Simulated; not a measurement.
# doublet C2H4OS+: levels of theory compared

Aim: a comparison of 6 runs (UB3LYP/6-31G*, U-r2SCAN0/def2-SVP, UHSE06/def2-SVP, UPBE0/def2-SVP, RPA@PBE/def2-SVP, UCCSD(T)/def2-SVP) of doublet C2H4OS+. 

The results are computed with an electronic-structure code.

77 further runs of the same task are left out: 77 set aside as unsound or not needed.

### 1 Starting point

C2H4OS+ has 8 atoms, charge +1, and is taken as a doublet. As SMILES of the parent species, `CC(=O)S`. Geometry: relaxed at PBE0-D4/def2-TZVP. That shape belongs to the parent species and isn't relaxed for this state.

Bond lengths: C1–C2 1.502 Å, C2–O3 1.197 Å, C2–S4 1.790 Å, C1–H5 1.089 Å, C1–H6 1.091 Å, C1–H7 1.093 Å, S4–H8 1.343 Å. Angles: C1–C2–O3 124.3°, C1–C2–S4 112.8°, O3–C2–S4 122.9°, C2–C1–H5 109.1°, C2–C1–H6 111.9°, C2–C1–H7 108.4°, C2–S4–H8 94.2°, H5–C1–H6 110.6°, H5–C1–H7 108.7°, H6–C1–H7 108.0°.

### 2 A single-point energy at UB3LYP/6-31G(d) (Cartesian functions) (run 1)

Contents of in.yaml:

```yaml
crystal:
  periodic: [false, false, false]
  atoms:
    - {symbol: C, position_ang: [0.009370, 1.055190, -0.001860]}
    - {symbol: C, position_ang: [0.278630, -0.411990, -0.177640]}
    - {symbol: O, position_ang: [1.155120, -0.860900, -0.857880]}
    - {symbol: S, position_ang: [-0.880520, -1.440710, 0.717560]}
    - {symbol: H, position_ang: [0.927940, 1.610960, -0.185020]}
    - {symbol: H, position_ang: [-0.384160, 1.280630, 0.989940]}
    - {symbol: H, position_ang: [-0.737970, 1.359090, -0.739990]}
    - {symbol: H, position_ang: [-0.368420, -2.592290, 0.254890]}
basis:
  gaussian:
    orbitals: "6-31G*"
total_charge: 1
magnetization:
  spin_polarized: true
  initial_magnetization: 1
hamiltonian:
  xc: {name: B3LYP}
accuracy: high
output: {orbitals: {seedname: orbitals}}
```

Run with:

```
$ dft run in.yaml --threads 1 --pin off --max-ram 3480MiB --events-out events.jsonl --progress --plain --runs-dir runs
```

What it wrote:

```text
Warning: RAYON_NUM_THREADS=1 ignored (pool sized by the plan → 1); use --threads N
Functional definition: B3LYP
  name "B3LYP"
  parameter a0 = 0.2
  parameter ax = 0.72
  parameter ac = 0.81
  exchange = (1 - a0 - ax)*slater_x + ax*b88_x + a0*exact_x
  correlation = (1 - ac)*vwn_rpa_c + ac*lyp_c
1595 factors; integrals over basis functions are off by at most 3.3e-9 eV
mean field evaluation 1: about -14995.7427 eV, gradient 5.8e1 eV
mean field evaluation 2: about -14837.3789 eV, gradient 1.6e2 eV
mean field evaluation 4: about -15004.4940 eV, gradient 4.1e1 eV
mean field evaluation 8: about -15011.6479 eV, gradient 4.0e-1 eV
mean field evaluation 16: about -15011.7870 eV, gradient 4.4e-2 eV
mean field evaluation 32: about -15011.7878 eV, gradient 2.9e-4 eV
mean field evaluation 64: about -15011.7637 eV, gradient 5.3e-1 eV
mean field -15011.78782627 eV, -551.6730272603 hartree, gradient 6.2e-8 eV, S^2 0.757383; 3 other end points of the search recorded, 0 dependent functions left out
reference -15011.78785832 eV, -551.6730284378 hartree; 20, 19 occupied and 52, 53 virtual orbitals, 1595 factors
Total energy: -15011.78785832 eV, -551.6730284378 hartree
```

Run time: 26 s. Hardware: 1 thread of Intel Xeon Platinum 8259CL at 2.50GHz (Skylake/Cascade Lake), shared host; peak memory 0.31 GiB.

### 3 The energy at U-r2SCAN0/def2-SVP (run 2)

Contents of job.yaml:

```yaml
basis:
  gaussian: {orbitals: def2-SVP}
crystal:
  periodic: [false, false, false]
  atoms:
    - {symbol: C, position_ang: [0.009370, 1.055190, -0.001860]}
    - {symbol: C, position_ang: [0.278630, -0.411990, -0.177640]}
    - {symbol: O, position_ang: [1.155120, -0.860900, -0.857880]}
    - {symbol: S, position_ang: [-0.880520, -1.440710, 0.717560]}
    - {symbol: H, position_ang: [0.927940, 1.610960, -0.185020]}
    - {symbol: H, position_ang: [-0.384160, 1.280630, 0.989940]}
    - {symbol: H, position_ang: [-0.737970, 1.359090, -0.739990]}
    - {symbol: H, position_ang: [-0.368420, -2.592290, 0.254890]}
total_charge: 1
magnetization: {spin_polarized: true, initial_magnetization: 1}
hamiltonian: {xc: {name: r2SCAN0}}
accuracy: high
output: {orbitals: {seedname: orbitals}}
```

Run with:

```
$ dft run job.yaml --threads 1 --pin off --max-ram 3480MiB --events-out events.jsonl --progress --plain --runs-dir runs
```

What it wrote:

```text
Warning: RAYON_NUM_THREADS=1 ignored (pool sized by the plan → 1); use --threads N
Functional definition: r2SCAN0
  name "r2SCAN0"
  parameter a = 0.25
  parameter k0 = 0.174
  parameter k1 = 0.065
  parameter a1 = 4.9479
  exchange = (1 - a)*r2scan_x(k0 = k0, k1 = k1, a1 = a1) + a*exact_x
  correlation = r2scan_c
1851 factors; integrals over basis functions are off by at most 3.9e-9 eV
mean field evaluation 1: about -14986.9268 eV, gradient 5.3e1 eV
mean field evaluation 2: about -14891.2980 eV, gradient 1.4e2 eV
mean field evaluation 4: about -14999.8929 eV, gradient 1.6e1 eV
mean field evaluation 8: about -15001.1684 eV, gradient 1.2e0 eV
mean field evaluation 16: about -15001.1899 eV, gradient 1.0e-1 eV
mean field evaluation 32: about -15001.5311 eV, gradient 2.8e-6 eV
mean field -15001.53113055 eV, -551.2961006446 hartree, gradient 5.2e-8 eV, S^2 0.763574; 2 other end points of the search recorded, 0 dependent functions left out
reference -15001.53113156 eV, -551.2961006817 hartree; 20, 19 occupied and 60, 61 virtual orbitals, 1851 factors
Total energy: -15001.53113156 eV, -551.2961006817 hartree
```

It took 40 s on 1 thread of Intel Xeon Platinum 8259CL at 2.50GHz (Skylake/Cascade Lake), shared host; peak memory 0.49 GiB.

Runs 3 to 5 aren't shown in full; the table further down has their settings and results.

### 4 The energy at UCCSD(T)/def2-SVP (run 6)

Contents of run.yaml:

```yaml
crystal:
  periodic: [false, false, false]
  atoms:
    - {symbol: C, position_ang: [0.009370, 1.055190, -0.001860]}
    - {symbol: C, position_ang: [0.278630, -0.411990, -0.177640]}
    - {symbol: O, position_ang: [1.155120, -0.860900, -0.857880]}
    - {symbol: S, position_ang: [-0.880520, -1.440710, 0.717560]}
    - {symbol: H, position_ang: [0.927940, 1.610960, -0.185020]}
    - {symbol: H, position_ang: [-0.384160, 1.280630, 0.989940]}
    - {symbol: H, position_ang: [-0.737970, 1.359090, -0.739990]}
    - {symbol: H, position_ang: [-0.368420, -2.592290, 0.254890]}
basis:
  gaussian:
    orbitals: def2-SVP
total_charge: 1
magnetization:
  spin_polarized: true
  initial_magnetization: 1
correlation:
  method: ccsd_t
  frozen_orbitals: {C: 1, H: 0, O: 1, S: 5}
accuracy: high
scf:
  omitted_lower_state_checks: [cluster_reference, increment]
```

Run with:

```
$ dft run run.yaml --threads 1 --pin off --max-ram 3480MiB --events-out events.jsonl --progress --plain --runs-dir runs
```

What it wrote:

```text
Warning: RAYON_NUM_THREADS=1 ignored (pool sized by the plan → 1); use --threads N
[... 14 lines left out ...]
8 core orbitals not correlated: weight in the atoms' cores, before any rotation towards them, 1.000 or more for the frozen orbitals, at most 0.000 for the correlated occupied ones
[... 36 lines left out ...]
Total energy: -14979.94954373 eV, -550.5029919576 hartree
Checks for a lower state left out: cluster_reference, increment
```

Wall time 51 s (1 thread of Intel Xeon Platinum 8259CL at 2.50GHz (Skylake/Cascade Lake), shared host); peak memory 0.77 GiB.

### 5 The series

| run | level | Cartesian functions | frozen core orbitals | energy (Eh) | HOMO energy (eV) | LUMO energy (eV) | ⟨S²⟩ | wall time |
| --- | --- | --- | --- | --- | --- | --- | --- | --- |
| 1 | UB3LYP/6-31G* (Cartesian functions) | yes | – | -551.673028 | -14.22 | -12.44 | 0.757 | 26 s |
| 2 | U-r2SCAN0/def2-SVP | no | – | -551.296101 | -14.75 | -11.92 | 0.764 | 40 s |
| 3 | UHSE06/def2-SVP | no | – | -551.107849 | -14.15 | -12.61 | 0.759 | 35 s |
| 4 | UPBE0/def2-SVP | no | – | -551.122575 | -14.55 | -12.23 | 0.759 | 19 s |
| 5 | RPA@PBE/def2-SVP | no | 8 | -550.765343 | – | – | 0.755 | 25 s |
| 6 | UCCSD(T)/def2-SVP | no | 8 | -550.502992 | – | – | 0.780 | 51 s |

### 6 Summary of results

| quantity | value |
| --- | --- |
| run 6: total energy | -550.50299 Eh |
| run 6: correlation energy (8 core orbitals frozen) | -612.1 mEh |
| run 6: (T) correction | -21.13 mEh |
| run 6: ⟨S²⟩ of the reference determinant | 0.780 |
| run 6: T1 diagnostic | 0.031 |

**Reading.** Totals of different functionals can't be ranked against each other. All runs together took 3.2 min, the longest 51 s.
